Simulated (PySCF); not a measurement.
# Mayer bond orders and bond lengths

Compound: 1-fluoropropane, C₃H₇F.
Atom-mapped SMILES: `[CH3:1][CH2:2][CH2:3][F:4]` (hydrogens: H5, H6, H7 on C1; H8, H9 on C2; H10, H11 on C3)

Geometry (PBE0-D3(BJ)/def2-SVP, Å), atoms numbered from 1 in this order:
```
atom  x, y, z in Å
C1    -1.268   -0.220   -0.045
C2    -0.006    0.618    0.076
C3     1.259   -0.209    0.048
F4     1.344   -0.916   -1.129
H5    -1.362   -0.927    0.795
H6    -2.170    0.410   -0.055
H7    -1.252   -0.807   -0.974
H8     0.041    1.353   -0.745
H9    -0.010    1.200    1.013
H10    1.273   -0.934    0.882
H11    2.154    0.431    0.133
```

Bond orders from the PBE0/pcSseg-1 density (PySCF). One conformer (not necessarily the lowest) at the PBE0-D3(BJ)/def2-SVP geometry, without solvent, vibrations or thermal averaging.

Question: Where do the orders between heavy atoms depart from those drawn in the SMILES?

Answer: The largest departure is 0.113, at C3–F4 (drawn single, 0.887).

Question: Set the Mayer orders of the bonds between heavy atoms beside their lengths.

Answer: 
```
 bond  drawn as  length (Å)  Mayer order
C1–C2    single       1.520        1.044
C2–C3    single       1.511        1.043
C3–F4    single       1.376        0.887
```

Question: And the bonds to hydrogen?

Answer: C–H: 0.94 to 0.97 (7 bonds).

Question: Sum the orders of all bonds at each heavy atom with more than one neighbour and set the sums beside the valence in the SMILES.

Answer: C1 3.942 (drawn 4), C2 3.977 (drawn 4), C3 3.835 (drawn 4). Orders between atoms that aren't bonded are not in these sums.

For a closed shell the Mayer order of atoms A and B is Σ (PS)μν (PS)νμ over the basis functions μ on A and ν on B, with P the density and S the overlap matrix.

Cost: the PBE0/pcSseg-1 NMR shielding run behind this (11 atoms in its input) needed 7.2 s (wall time) on one thread (processor not recorded).
